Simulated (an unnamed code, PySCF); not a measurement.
Pair of molecules: H2O (SMILES O) (first 3 atoms) with CH4O (SMILES CO); geometry from B3LYP-D3(BJ)/def2-TZVP.
(charge 0, multiplicity 1):
```json
[
 {"atom": "O", "x (Å)": "-0.1137", "y (Å)": "0.0485", "z (Å)": "-0.3098"},
 {"atom": "H", "x (Å)": "0.6602", "y (Å)": "-0.1621", "z (Å)": "-0.8404"},
 {"atom": "H", "x (Å)": "0.0978", "y (Å)": "-0.2565", "z (Å)": "0.5888"},
 {"atom": "C", "x (Å)": "0.2217", "y (Å)": "0.7587", "z (Å)": "3.0488"},
 {"atom": "O", "x (Å)": "0.3546", "y (Å)": "-0.5306", "z (Å)": "2.4459"},
 {"atom": "H", "x (Å)": "-0.7659", "y (Å)": "1.1899", "z (Å)": "2.8655"},
 {"atom": "H", "x (Å)": "0.9703", "y (Å)": "1.3973", "z (Å)": "2.5849"},
 {"atom": "H", "x (Å)": "0.4095", "y (Å)": "0.7150", "z (Å)": "4.1250"},
 {"atom": "H", "x (Å)": "-0.3114", "y (Å)": "-1.1200", "z (Å)": "2.8145"}
]
```

Monomers are frozen at their geometry in the pair; levels with a basis set take the counterpoise correction. Rows marked so take none.

Correlated levels freeze the cores. CBS: X⁻³ extrapolation of the correlation energy, Hartree–Fock from the larger set. Rows in 3-21G carry no dispersion term and start afresh at each structure.

Run with the unnamed code; PySCF for 3-21G rows.

Problem. What is the computed interaction energy (HF/3-21G (no counterpoise))?

Solution. -10.2 kcal/mol
